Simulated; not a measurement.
**Relaxing InPt₂**

Method: DFT PBE, scalar-relativistic, plane waves, PAW. Cutoff 420 eV, Γ-centred k mesh, Gaussian smearing, no spin polarisation in the final step.

The start puts InPt₂ on the marcasite structure type (Pnnm, No. 58), with In in place of Fe, Pt in place of S, at a guessed volume.

```
In Pt
1.0
     4.75162    0.00000    0.00000
     0.00000    5.79931    0.00000
     0.00000    0.00000    3.62032
In Pt
2 4
Direct
  0.00000 0.00000 0.00000
  0.50000 0.50000 0.50000
  0.20040 0.37870 0.00000
  0.79960 0.62130 0.00000
  0.70040 0.12130 0.50000
  0.29960 0.87870 0.50000
```

Steps on the 4×4×6 mesh (6 atoms). 12 of 29 steps are shown, and the free energy counts from the last. Trial steps that were taken back and renewals of the plane-wave basis can be among the rows.

| step | ΔF (meV/atom) | V (Å³/atom) | P (GPa) | largest force component (eV/Å) |
| --- | --- | --- | --- | --- |
| 1 | 1329.0 | 16.63 | 60.79 | 0.958 |
| 4 | 507.0 | 21.35 | 0.11 | 0.080 |
| 6 | 444.1 | 20.78 | -3.64 | 0.136 |
| 9 | 328.4 | 18.20 | -0.43 | 0.092 |
| 11 | 340.6 | 17.92 | -8.78 | 0.095 |
| 14 | 216.3 | 17.66 | 8.28 | 0.007 |
| 16 | 92.4 | 16.86 | 7.23 | 0.173 |
| 19 | 47.6 | 17.68 | -3.47 | 0.284 |
| 21 | 15.1 | 17.14 | 0.15 | 0.121 |
| 24 | 8.3 | 17.08 | 0.35 | 0.002 |
| 26 | 2.3 | 17.11 | 0.73 | 0.009 |
| 29 | 0.0 | 17.17 | 0.01 | 0.002 |

Steps on the 8×8×8 mesh (3 atoms). 7 of 7 steps are shown, and the free energy counts from the last.

```tsv
step	ΔF (meV/atom)	V (Å³/atom)	P (GPa)	largest force component (eV/Å)
1	3.5	17.17	0.05	0.012
2	1.8	17.19	0.06	0.033
3	1.0	17.20	-0.06	0.002
4	0.1	17.20	0.02	0.010
5	0.4	17.24	-0.26	0.018
6	0.0	17.19	0.10	0.001
7	0.0	17.19	0.10	0.001
```

A final relaxation ran on a 20×20×20 mesh. The relaxed crystal, Immm (No. 71):

```
In Pt
1.0
    -1.47550    1.92596    4.53880
     1.47550   -1.92596    4.53880
     1.47550    1.92596   -4.53880
In Pt
1 2
Direct
  0.00000 0.00000 0.00000
  0.66330 0.66330 0.00000
  0.33670 0.33670 0.00000
```

```json
{
 "Volume per atom": "17.20 Å³",
 "Density": "16.25 g/cm³",
 "Energy over the elements": "-0.28 eV/atom",
 "Gap on the 20×20×20 mesh": "0 eV (a metal)"
}
```

Formation energies are uncorrected and refer to the elements' standard structures at the same level.

The final run used a 20×20×20 mesh on its 3-atom cell and 0.10 eV smearing. The k mesh leaves about 4 meV/atom of noise in metals. Spin–orbit coupling is left out.

A structure relaxed within its symmetry needn't be a true minimum.

Cost: 4 runs of about 16 core-minutes in all, on Arm Neoverse V1 (shared hosts).